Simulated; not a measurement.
**Cohesive energy of Ir (fcc, Fm-3m) (energy to part it into free atoms): levels of theory**

This concerns the cohesive energy of Ir (fcc, Fm-3m) (energy to part it into free atoms). Reaction: Ir (fcc) → Ir (atom). The value is per atom of the solid.

An isolated Ir atom (quartet) in a box of 11 × 11 × 12 Å.

Setting: static, neutral cells (PAW) whose structures rest at the PBE level. The program runs with its PAW set soft_1. Other levels take these structures, unless marked own geometry. The lattices are those relaxed with PBE, so at other levels the solids can be strained, which adds to the spread. A dispersion term (D3(BJ), or D4 for r2SCAN) was computed beside these levels and is taken off wherever the name lacks it. Spin-orbit coupling is left out.

| Level | value (eV/atom) |
|---|---|
| PBE | 7.34 |
| PBE+D3(BJ) | 8.05 |
| LDA | ___ |
| PBEsol | 8.37 |
| RPBE | 6.54 |
| r2SCAN+D4 | 7.41 |
| r2SCAN (own geometry) | ___ |

### Question
Fill in the missing entries.

### Answer

- LDA, value (eV/atom): 9.26
- r2SCAN (own geometry), value (eV/atom): 7.12

The levels span 2.72 eV/atom, from RPBE (6.54) to LDA (9.26).

Rough cost of one single point on Ir (fcc), against PBEsol's on the same shared machine and with each level's own mesh and cutoff: r2SCAN about 2 times.
